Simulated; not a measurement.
System: GeSe (Pnma, No. 62). Method: r²SCAN (plane waves, PAW).

Settings: plane-wave cutoff 560 eV, 4×10×8 k mesh (along the axes of the cell as run), Fermi–Dirac smearing 0.01 eV, scalar-relativistic PAW data made under PBE.

Cell (relaxed at this level):

GeSe has the orthorhombic space group Pnma (No. 62), Pearson symbol oP8. Cell: a = 11.190 Å, b = 3.787 Å, c = 4.676 Å, α = β = γ = 90.00°. Ge on 4c sees 3 Se at 2.558 Å (trigonal pyramidal). Se on 4c is coordinated by 3 Ge at 2.558 Å (trigonal pyramidal). (Neighbours: up to the widest gap in distance over summed covalent radii, below 1.35, at either atom.)

Q: Predict the band gap.

A: 
* **band gap**: 1.12 eV (on the SCF k mesh)

Note: for a layered or molecular solid the relaxed cell lies over 5 % above the published volume, where the minimum can be shallow; the cell comes from a level without a dispersion term, which matters for the spacing of layers, chains or molecules; the volume lies 8 % above that of the published cell.

Spin–orbit coupling is not included.

The program is an electronic-structure code.
